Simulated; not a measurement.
Molecule: C$_{5}$H$_{11}$O, net charge 0, doublet state. It need not be the lowest isomer of its formula. SMILES: [O]CCC(C)C
Geometry from a B3LYP-D3(BJ)/def2-TZVP optimisation:
```xyz
17

C     -1.9921     0.9367     0.7133
C     -0.8365    -0.0557     0.5782
C     -1.3174    -1.3596    -0.0615
C      0.3209     0.5779    -0.2012
C      1.5929    -0.2696    -0.2232
O      2.6497     0.2895    -0.8745
H     -2.3898     1.2024    -0.2698
H     -1.6692     1.8578     1.2022
H     -2.8096     0.5122     1.2993
H     -0.4742    -0.2872     1.5875
H     -2.1566    -1.7800     0.4958
H     -1.6535    -1.1839    -1.0873
H     -0.5346    -2.1196    -0.0919
H      0.0129     0.7797    -1.2315
H      0.5744     1.5427     0.2464
H      1.8809    -0.6041     0.7898
H      1.4148    -1.2145    -0.7782
```
Charge 0, spin multiplicity 2.


Wanted: enthalpy of formation at 298 K (from the atomisation energy, B3LYP-D3(BJ)/def2-TZVP harmonic zero-point and thermal terms from the program, and the atoms' enthalpies of formation in the G2/97 table; no spin-orbit terms, and no core term in the frozen-core levels), in kcal/mol. Valence correlation only, unless marked. UHF or UKS for open shells. Spin-orbit coupling is left out. Non-relativistic. The coupled-cluster limit lacks core correlation, which all-electron functionals hold. CBS marks a two-point X^-3 extrapolation of the correlation energy; Hartree-Fock from the larger set. The bracket is a focal-point correction in the basis named.

```tsv
level	program	enthalpy of formation at 298 K (kcal/mol)	minus last row
revPBE-D3(BJ)/def2-TZVPD	unnamed code + dftd3	-13.0	4.7
wB97M-V/def2-TZVPD	unnamed code	-21.4	-3.7
B2GP-PLYP-D3(BJ)/def2-TZVPD	unnamed code + dftd3	1.1	18.8
B2PLYP-D4/def2-TZVPD	unnamed code + dftd4	-3.0	14.7
RPA@PBE/cc-pVQZ	unnamed code	63.1	80.8
CCSD/6-31G	unnamed code	198.8	216.5
CCSD/cc-pVTZ	unnamed code	36.2	53.9
CCSD(T)/cc-pVTZ	unnamed code	17.1	34.8
RI-MP2/CBS(cc-pVTZ,cc-pVQZ)+[CCSD(T)-MP2]/cc-pVDZ	unnamed code	-18.8	-1.1
RI-MP2/CBS(cc-pVTZ,cc-pVQZ)+[CCSD(T)-MP2]/cc-pVTZ	unnamed code	-17.7	0.0
```
